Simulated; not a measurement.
A run for the program: R-CCSD(T)/aug-cc-pV(T+d)Z on H2O (SMILES O) with ghost functions, monomers drawn apart or pushed together. Files ending in .json are basis or fitting sets from the Basis Set Exchange.

Input:
```yaml
crystal:
  periodic: [false, false, false]
  atoms:
    - {symbol: O, position_ang: [0.46462237, 0.31230193, 0.34750096]}
    - {symbol: H, position_ang: [0.07303512, -0.46952391, -0.05624283]}
    - {symbol: H, position_ang: [-0.11752488, 1.04178970, 0.10951450]}
basis:
  gaussian:
    orbitals: aug-cc-pV_T+d_Z.json
    ghost_atoms:
      - {symbol: Si, position_ang: [-0.44443581, -0.27175971, 4.59802900]}
      - {symbol: H, position_ang: [-0.83292665, -1.48662056, 3.84747929]}
      - {symbol: H, position_ang: [-0.80670222, -0.47659815, 6.02334435]}
      - {symbol: H, position_ang: [-1.19947857, 0.89858599, 4.09743600]}
      - {symbol: H, position_ang: [1.01001850, -0.03817985, 4.50415792]}
magnetization: {spin_polarized: false}
correlation: {method: ccsd_t, electrons: outside_noble_gas}
scf: {lower_state_search: off}
```

It printed:

```
Functional definition: HF
[...]
these checks for a lower state are left out or cut short: stability, starts, cluster_reference, orbital_swaps, neighbouring_geometries, increment
integrals: 1.37 GiB planned
1337 factors; integrals over basis functions are off by at most 1.4e-3 eV
mean field: 0.56 GiB planned
mean field evaluation 1: about -2067.8282 eV, gradient 3.4e1 eV
mean field evaluation 2: about -2067.8281 eV, gradient 3.4e1 eV
mean field evaluation 4: about -2069.6958 eV, gradient 1.4e0 eV
mean field evaluation 8: about -2069.7036 eV, gradient 4.4e-5 eV
mean field -2069.70355521 eV, -76.0602027585 hartree, gradient 2.5e-6 eV, S^2 0.000000; 0 other end points of the search recorded, 0 dependent functions left out
1 core orbitals not correlated
reference -2069.70355521 eV, -76.0602027585 hartree; 4, 4 occupied and 234, 234 virtual orbitals, 1337 factors
second order -7.31501961 eV of doubles, -0.00000000 eV of singles
coupled cluster: 1.45 GiB planned
cycle   1  -7.27322211 eV  change    4.2e-2 eV  update   4.8e-2
cycle   2  -7.41131762 eV  change   -1.4e-1 eV  update   1.3e-2
cycle   3  -7.44586825 eV  change   -3.5e-2 eV  update   6.2e-3
cycle   4  -7.44178627 eV  change    4.1e-3 eV  update   1.2e-3
cycle   5  -7.44160489 eV  change    1.8e-4 eV  update   4.9e-4
cycle   6  -7.44173126 eV  change   -1.3e-4 eV  update   1.3e-4
cycle   7  -7.44167720 eV  change    5.4e-5 eV  update   4.7e-5
cycle   8  -7.44166274 eV  change    1.4e-5 eV  update   1.4e-5
cycle   9  -7.44166195 eV  change    7.9e-7 eV  update   5.3e-6
perturbative correction -0.23637844 eV, -0.0086867473 hartree
Total energy: -2077.38159560 eV, -76.3423655384 hartree
Checks for a lower state left out: stability, starts, cluster_reference, orbital_swaps, neighbouring_geometries, increment
```

Self-consistency was reached.

Cost: roughly 6 core-minutes.
